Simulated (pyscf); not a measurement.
Elementary routes open to H₂N–B(Cl)–Cl + H₂ in the gas phase (singlet surface):
A. Cl–BH–Cl + NH₃ (B–N, H–H broken; B–H, H–N formed)
B. H₂N–BH–Cl + HCl (B–Cl, H–H broken; B–H, Cl–H formed)

Structures and frequencies: ωB97X-D3(BJ)/def2-SVP in PySCF.

Task: Rank the routes by free-energy barrier at 900 K, lowest first, for ωB97M-D3(BJ)/def2-TZVP energies (ideal gas, 1 atm, RRHO with modes under 100 cm⁻¹ raised to 100, one conformer, R ln 2 for chiral ones without a mode under 150 cm⁻¹).

Result: A (3.10 eV), B (3.14 eV)

The two barriers lie only about 0.03 eV apart, less than the functional and the RRHO treatment can settle: the routes are practically tied, and the order holds for this level only. The most stable products are those of B (ΔG = +0.43 eV). At 298 K A also has the lower computed barrier. A: On the product side the descent ends in an adduct with a B–N contact (not fully relaxed), 1.23 eV under the separated species and 2.00 eV under the saddle at ωB97X-D3(BJ)/def2-TZVP. Only these routes are compared; each barrier is that of the saddle found, and lower ones may exist.
